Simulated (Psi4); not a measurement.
# wB97X-D/def2-QZVPD (density fitting, sweep point 6) run of [C3H3]+ (SMILES c1c[cH+]1), part 2 of 2

Psi4 1.11.

### Step 3. The triplet

The input, run.py:

```python
import psi4

psi4.set_memory('1600 MB')
psi4.set_num_threads(1)
psi4.core.set_output_file('c3h3.out', False)

geom = psi4.geometry("""
1 3
C     -0.725910    -0.089840    -0.313190
C      0.609880     0.210450    -0.465460
C      0.115570    -0.120790     0.777310
H     -1.705470    -0.208980    -0.735780
H      1.435560     0.494820    -1.089740
H      0.270370    -0.285670     1.826850
symmetry c1
""")

options = {'basis': 'def2-QZVPD', 'reference': 'uks', 'puream': True, 'scf_type': 'df', 'dft_radial_points': 99, 'dft_spherical_points': 590, 'maxiter': 150}
psi4.set_options(options)

result = psi4.energy('wb97x-d', molecule=geom)
print(f'wb97x-d energy: {result:.10f} Eh')
for k, v in sorted(psi4.core.scalar_variables().items()):
    print(f'{k:45s} {v:18.10f}')
```

The run is started by

```console
python run.py
```

c3h3.out:

```text
=> Loading Basis Set <=

    Name: DEF2-QZVPD
    Role: ORBITAL
    Keyword: BASIS

   => WB97X-D: Empirical Dispersion <=

    Chai and Head-Gordon Dispersion Correction

        s6 =       1.000000

         ---------------------------------------------------------
                                   SCF
                              UKS Reference
                        1 Threads,   1525 MiB Core
         ---------------------------------------------------------

  ==> Geometry <==

    Molecular point group: c1
    Full point group: C1

    Geometry (in Angstrom), charge = 1, multiplicity = 3:

       Center              X                  Y                   Z               Mass
    ------------   -----------------  -----------------  -----------------  -----------------
         C           -0.725780426699    -0.089789039143    -0.312812289079    12.000000000000
         C            0.610009573301     0.210500960857    -0.465082289079    12.000000000000
         C            0.115699573301    -0.120739039143     0.777687710921    12.000000000000
         H           -1.705340426699    -0.208929039143    -0.735402289079     1.007825032230
         H            1.435689573301     0.494870960857    -1.089362289079     1.007825032230
         H            0.270499573301    -0.285619039143     1.827227710921     1.007825032230

  Running in c1 symmetry.

  Rotational constants: A =      1.01136  B =      1.01122  C =      0.50565 [cm^-1]
  Rotational constants: A =  30319.73879  B =  30315.68179  C =  15158.85906 [MHz]
  Nuclear repulsion =   58.886584929216035

  Charge       = 1
  Multiplicity = 3
  Electrons    = 20
  Nalpha       = 11
  Nbeta        = 9

  ==> Algorithm <==

  SCF Algorithm Type is DF.
  DIIS enabled.
  MOM disabled.
  Fractional occupation disabled.
  Guess Type is SAD.
  Energy threshold   = 1.00e-06
  Density threshold  = 1.00e-06
  Integral threshold = 1.00e-12

  ==> Primary Basis <==

  Basis Set: DEF2-QZVPD
    Blend: DEF2-QZVPD
    Number of shells: 90
    Number of basis functions: 288
    Number of Cartesian functions: 351
    Spherical Harmonics?: true
    Max angular momentum: 4

  ==> DFT Potential <==

   => LibXC <=

    Version 7.1.2

   => Composite Functional: WB97X-D <=

    wB97X-D Hyb-GGA Exchange-Correlation Functional

    Deriv               =              1
    GGA                 =           TRUE
    Meta                =          FALSE

    Exchange Hybrid     =           TRUE
    MP2 Hybrid          =          FALSE

   => Exchange-Correlation Functionals <=

    1.0000   wB97X-D range-separated functional

   => Exact (HF) Exchange <=

    0.7780            HF,LR [omega = 0.2000]
    0.2220               HF

   => LibXC Density Thresholds  <==

    XC_HYB_GGA_XC_WB97X_D:  1.00E-14

   => Molecular Quadrature <=

    Radial Scheme          =       TREUTLER
    Pruning Scheme         =           NONE
    Nuclear Scheme         =       TREUTLER

    Blocking Scheme        =         OCTREE
    BS radius alpha        =              1
    Pruning alpha          =              1
    Radial Points          =             99
    Spherical Points       =            590
    Total Points           =         338740
    Total Blocks           =           2510
    Max Points             =            256
    Max Functions          =            288
    Weights Tolerance      =       1.00E-15

   => Loading Basis Set <=

    Name: (DEF2-QZVPD AUX)
    Role: JKFIT
    Keyword: DF_BASIS_SCF

  ==> Integral Setup <==

  DFHelper Memory: AOs need 0.530 GiB; user supplied 0.530 GiB.
  SCF_SUBTYPE=INCORE selected. In-core MEM_DF algorithm will be used.
  Using in-core AOs.

  ==> MemDFJK: Density-Fitted J/K Matrices <==

    J tasked:                   Yes
    K tasked:                   Yes
    wK tasked:                  Yes
    Omega:                2.000E-01
    Memory [MiB]:               542
    Algorithm:                 Core
    Schwarz Cutoff:           1E-12
    Mask sparsity (%):       1.0368
    Fitting Condition:        1E-10

   => Auxiliary Basis Set <=

  Basis Set: (DEF2-QZVPD AUX)
    Blend: DEF2-UNIVERSAL-JKFIT
    Number of shells: 93
    Number of basis functions: 279
    Number of Cartesian functions: 327
    Spherical Harmonics?: true
    Max angular momentum: 4

  Cached 25.0% of DFT collocation blocks in 0.594 [GiB].

  Minimum eigenvalue in the overlap matrix is 6.8749128285E-07.
  Reciprocal condition number of the overlap matrix is 6.0176843919E-08.
    Using symmetric orthogonalization.

  ==> Pre-Iterations <==

  SCF Guess: Superposition of Atomic Densities via on-the-fly atomic UHF (no occupation information).

   -------------------------
    Irrep   Nso     Nmo
   -------------------------
     A        288     288
   -------------------------
    Total     288     288
   -------------------------

  ==> Iterations <==

                           Total Energy        Delta E     RMS |[F,P]|

   @DF-UKS iter SAD:  -115.43104405721580   -1.15431e+02   0.00000e+00
   @DF-UKS iter   1:  -115.41264598615615    1.83981e-02   1.31768e-03 DIIS/ADIIS
   @DF-UKS iter   2:  -115.45539100109086   -4.27450e-02   9.03729e-04 DIIS/ADIIS
   @DF-UKS iter   3:  -115.48548069871856   -3.00897e-02   2.12847e-04 DIIS/ADIIS
   @DF-UKS iter   4:  -115.48731668262526   -1.83598e-03   1.30704e-04 DIIS/ADIIS
   @DF-UKS iter   5:  -115.48828142473040   -9.64742e-04   3.83913e-05 DIIS
   @DF-UKS iter   6:  -115.48852478965968   -2.43365e-04   2.25933e-05 DIIS
   @DF-UKS iter   7:  -115.48877118002009   -2.46390e-04   1.84775e-05 DIIS
   @DF-UKS iter   8:  -115.48896445253609   -1.93273e-04   1.74231e-05 DIIS
   @DF-UKS iter   9:  -115.48933864438288   -3.74192e-04   1.66698e-05 DIIS
   @DF-UKS iter  10:  -115.49032738166483   -9.88737e-04   1.44261e-05 DIIS
   @DF-UKS iter  11:  -115.49028176317158    4.56185e-05   1.45792e-05 DIIS
   @DF-UKS iter  12:  -115.49090046430005   -6.18701e-04   1.93996e-05 DIIS
   @DF-UKS iter  13:  -115.49089927707575    1.18722e-06   6.66059e-06 DIIS
   @DF-UKS iter  14:  -115.49094553998857   -4.62629e-05   4.63942e-06 DIIS
   @DF-UKS iter  15:  -115.49097150907677   -2.59691e-05   4.42174e-06 DIIS
   @DF-UKS iter  16:  -115.49098469931063   -1.31902e-05   2.84651e-06 DIIS
   @DF-UKS iter  17:  -115.49099323749476   -8.53818e-06   1.46156e-06 DIIS
   @DF-UKS iter  18:  -115.49099557909101   -2.34160e-06   1.66531e-06 DIIS
   @DF-UKS iter  19:  -115.49099708028756   -1.50120e-06   5.47870e-07 DIIS
   @DF-UKS iter  20:  -115.49099706206019    1.82274e-08   5.42915e-07 DIIS
  Energy and wave function converged.

  ==> Post-Iterations <==

   Electrons on quadrature grid:
      Nalpha   =   10.9999999696 ; deviation = -3.042e-08
      Nbeta    =    8.9999999770 ; deviation = -2.301e-08
      Ntotal   =   19.9999999466 ; deviation = -5.343e-08

   @Spin Contamination Metric:   4.408417711E-02
   @S^2 Expected:                2.000000000E+00
   @S^2 Observed:                2.044084177E+00
   @S   Expected:                1.000000000E+00
   @S   Observed:                1.000000000E+00

    Orbital Energies [Eh]
    ---------------------

    Alpha Occupied:

       1A    -10.656811     2A    -10.635915     3A    -10.635249
       4A     -1.353205     5A     -0.991367     6A     -0.978231
       7A     -0.913045     8A     -0.781488     9A     -0.776877
      10A     -0.740312    11A     -0.481849

    Alpha Virtual:

      12A     -0.238394    13A     -0.095074    14A     -0.089438
      15A     -0.089344    16A     -0.060853    17A     -0.045678
      18A     -0.021118    19A     -0.009666    20A     -0.006488
      21A      0.008189    22A      0.011428    23A      0.040970
      24A      0.043982    25A      0.048011    26A      0.083916
      27A      0.101223    28A      0.101607    29A      0.101957
      30A      0.102134    31A      0.103861    32A      0.127298
      33A      0.132745    34A      0.157976    35A      0.158670
      36A      0.188052    37A      0.190052    38A      0.217711
      39A      0.223096    40A      0.227443    41A      0.243340
      42A      0.243513    43A      0.245344    44A      0.245460
      45A      0.251217    46A      0.253498    47A      0.303825
      48A      0.303870    49A      0.307949    50A      0.312408
      51A      0.318716    52A      0.348343    53A      0.364236
      54A      0.385856    55A      0.398746    56A      0.399600
      57A      0.441884    58A      0.442649    59A      0.470143
      60A      0.470966    61A      0.479544    62A      0.507136
      63A      0.511772    64A      0.553440    65A      0.608378
      66A      0.612853    67A      0.614385    68A      0.623476
      69A      0.625348    70A      0.667525    71A      0.730302
      72A      0.731125    73A      0.742626    74A      0.758605
      75A      0.778263    76A      0.782766    77A      0.840472
      78A      0.840917    79A      0.881457    80A      0.932699
      81A      0.933707    82A      0.936360    83A      1.033678
      84A      1.039620    85A      1.043691    86A      1.050293
      87A      1.076603    88A      1.080329    89A      1.149704
      90A      1.150966    91A      1.266049    92A      1.291788
[... 52 lines of this table left out ...]
     249A      7.868184   250A      7.878920   251A      7.979742
     252A      7.991754   253A      8.124387   254A      8.314717
     255A      8.316714   256A      8.352638   257A      8.358520
     258A      8.470419   259A      8.687534   260A      8.700127
     261A      8.831392   262A      8.840096   263A      8.846677
     264A      8.960279   265A      9.079820   266A      9.155941
     267A      9.166884   268A      9.901130   269A     10.098735
     270A     10.141218   271A     10.160828   272A     10.171477
     273A     10.642027   274A     10.659207   275A     10.743985
     276A     10.765471   277A     11.365320   278A     11.370525
     279A     11.411978   280A     12.828265   281A     12.978103
     282A     13.000439   283A     28.265610   284A     29.705274
     285A     29.709256   286A    147.381148   287A    148.866662
     288A    148.877539

    Beta Occupied:

       1A    -10.658384     2A    -10.621164     3A    -10.620588
       4A     -1.306660     5A     -0.957404     6A     -0.920460
       7A     -0.884359     8A     -0.726908     9A     -0.723250

    Beta Virtual:

      10A     -0.469364    11A     -0.222633    12A     -0.180419
      13A     -0.090185    14A     -0.080147    15A     -0.074925
      16A     -0.051958    17A     -0.014541    18A     -0.013605
      19A     -0.001838    20A      0.001932    21A      0.023687
      22A      0.034941    23A      0.046604    24A      0.055190
      25A      0.068840    26A      0.090458    27A      0.105544
      28A      0.109743    29A      0.111273    30A      0.112466
      31A      0.118770    32A      0.133984    33A      0.143238
      34A      0.171678    35A      0.177907    36A      0.194413
      37A      0.195696    38A      0.227195    39A      0.233816
      40A      0.233960    41A      0.249087    42A      0.254447
      43A      0.255915    44A      0.258557    45A      0.261395
      46A      0.262129    47A      0.309105    48A      0.311232
      49A      0.319527    50A      0.324724    51A      0.326079
      52A      0.356227    53A      0.375020    54A      0.400354
      55A      0.409273    56A      0.417768    57A      0.449117
      58A      0.453446    59A      0.481814    60A      0.494676
      61A      0.496084    62A      0.518632    63A      0.524324
      64A      0.562595    65A      0.618565    66A      0.620854
      67A      0.627194    68A      0.636163    69A      0.644245
      70A      0.673411    71A      0.738251    72A      0.739884
      73A      0.760187    74A      0.768052    75A      0.784609
      76A      0.789783    77A      0.844248    78A      0.855656
      79A      0.892240    80A      0.938708    81A      0.947348
      82A      0.948099    83A      1.038119    84A      1.045435
      85A      1.049859    86A      1.053544    87A      1.082773
      88A      1.086986    89A      1.156925    90A      1.157176
[... 53 lines of this table left out ...]
     250A      7.891008   251A      7.992204   252A      8.016051
     253A      8.140109   254A      8.330481   255A      8.334039
     256A      8.370884   257A      8.374760   258A      8.479541
     259A      8.703786   260A      8.725904   261A      8.850541
     262A      8.856324   263A      8.867900   264A      8.972228
     265A      9.106407   266A      9.168944   267A      9.191409
     268A      9.919502   269A     10.114505   270A     10.172327
     271A     10.175743   272A     10.194076   273A     10.662134
     274A     10.674774   275A     10.756376   276A     10.784476
     277A     11.381782   278A     11.385645   279A     11.429623
     280A     12.843648   281A     12.990476   282A     13.014215
     283A     28.285164   284A     29.715349   285A     29.737486
     286A    147.390099   287A    148.870420   288A    148.892763

    Final Occupation by Irrep:
              A
    DOCC [     9 ]
    SOCC [     2 ]
    NA   [    11 ]
    NB   [     9 ]

  @DF-UKS Final Energy:  -115.49099706206019

   => Energetics <=

    Nuclear Repulsion Energy =             58.8865849292160348
    One-Electron Energy =                -264.4477756595728124
    Two-Electron Energy =                 101.7556287596205635
    DFT Exchange-Correlation Energy =     -11.6846565342273436
    Empirical Dispersion Energy =          -0.0007785570966367
    VV10 Nonlocal Energy =                  0.0000000000000000
    Total Energy =                       -115.4909970620601882

  UHF NO Occupations:
  HONO-2 :    9  A 1.9824161
  HONO-1 :   10  A 1.0000000
  HONO-0 :   11  A 1.0000000
  LUNO+0 :   12  A 0.0175839
  LUNO+1 :   13  A 0.0024022
  LUNO+2 :   14  A 0.0008891
  LUNO+3 :   15  A 0.0006195

Computation Completed

Properties will be evaluated at   0.000000,   0.000000,   0.000000 [a0]

Properties computed using the SCF density matrix

 Multipole Moments:

 ------------------------------------------------------------------------------------
     Multipole            Electronic (a.u.)      Nuclear  (a.u.)        Total (a.u.)
 ------------------------------------------------------------------------------------

 L = 1.  Multiply by 2.5417464519 to convert [e a0] to [Debye]
 Dipole X            :         -0.2092851            0.0007956           -0.2084895
 Dipole Y            :         -0.0253181            0.0003027           -0.0250154
 Dipole Z            :         -0.0929615            0.0023091           -0.0906524
 Magnitude           :                                                    0.2287170

 ------------------------------------------------------------------------------------

	total time  =        159 seconds =       2.65 minutes
```

On the terminal:

```text
wb97x-d energy: -115.4909970621 Eh
CURRENT ENERGY                                   -115.4909970621
CURRENT REFERENCE ENERGY                         -115.4909970621
DD SOLVATION ENERGY                                 0.0000000000
DFT FUNCTIONAL TOTAL ENERGY                      -115.4902185050
DFT TOTAL ENERGY                                 -115.4909970621
DFT VV10 ENERGY                                     0.0000000000
DFT XC ENERGY                                     -11.6846565342
DISPERSION CORRECTION ENERGY                       -0.0007785571
GRID ELECTRONS ALPHA                               10.9999999696
GRID ELECTRONS BETA                                 8.9999999770
GRID ELECTRONS TOTAL                               19.9999999466
NUCLEAR REPULSION ENERGY                           58.8865849292
ONE-ELECTRON ENERGY                              -264.4477756596
PCM POLARIZATION ENERGY                             0.0000000000
PE ENERGY                                           0.0000000000
SCF ITERATION ENERGY                             -115.4909970621
SCF ITERATIONS                                     20.0000000000
SCF TOTAL ENERGY                                 -115.4909970621
TWO-ELECTRON ENERGY                               101.7556287596
WB97X-D DISPERSION CORRECTION ENERGY               -0.0007785571
XC GRID RADIAL POINTS                              99.0000000000
XC GRID SPHERICAL POINTS                          590.0000000000
XC GRID TOTAL POINTS                           338740.0000000000
```

Wall time 2.7 min (1 thread of AMD EPYC 9R45 (Zen 5), shared host); peak memory 1.4 GiB.

### Step 4. What came out

This closing draws on all 2 parts.

Level: wB97X-D/def2-QZVPD (density fitting, sweep point 6).

| quantity | value |
| --- | --- |
| singlet: total energy | -115.73806 Eh |
| singlet: HOMO energy | -19.60 eV |
| singlet: LUMO energy | -5.95 eV |
| singlet: HOMO–LUMO gap | 13.65 eV |
| singlet: dispersion energy | -2.04 kJ/mol |
| triplet: total energy | -115.49100 Eh |
| triplet: HOMO energy (highest over α and β) | -13.11 eV |
| triplet: LUMO energy (lowest over α and β) | -12.77 eV |
| triplet: dispersion energy | -2.04 kJ/mol |
| triplet: ⟨S²⟩ | 2.044 |
| vertical energy of the triplet above the singlet | 6.723 eV |

What this shows: At this shape the triplet lies 6.72 eV (649 kJ/mol) above the singlet.
